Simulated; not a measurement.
`FC#CS`, relaxed with RKS PBE-D4/def2-SVP from a rough embedded geometry. The force threshold is 0.03 eV/Å; the program also tests the step.

Charge 0, multiplicity 1.

Start:

```xyz
5

F    -0.864    1.912   -1.485
C    -0.263    0.930   -0.680
C     0.283    0.071    0.010
S     0.947   -1.131    0.872
H    -0.103   -1.782    1.284
```

**Question.** How much energy does the relaxation release, and in how many steps? (Estimate.)

**Answer.** The program gave: 11.09 kcal/mol, in 5 steps.

**Question.** Which bonds change most? (Estimate.)

**Answer.** The program gave: F1–C2 from 1.405 to 1.285 Å; C3–S4 from 1.621 to 1.696 Å; S4–H5 from 1.302 to 1.368 Å; C2–C3 from 1.229 to 1.223 Å.

**Question.** Give the relaxed structure. (Estimate.)

**Answer.** The calculation gave: 
```xyz
5

F    -0.799    1.890   -1.437
C    -0.284    0.957   -0.718
C     0.187    0.063   -0.030
S     1.002   -1.110    0.885
H    -0.105   -1.799    1.300
```
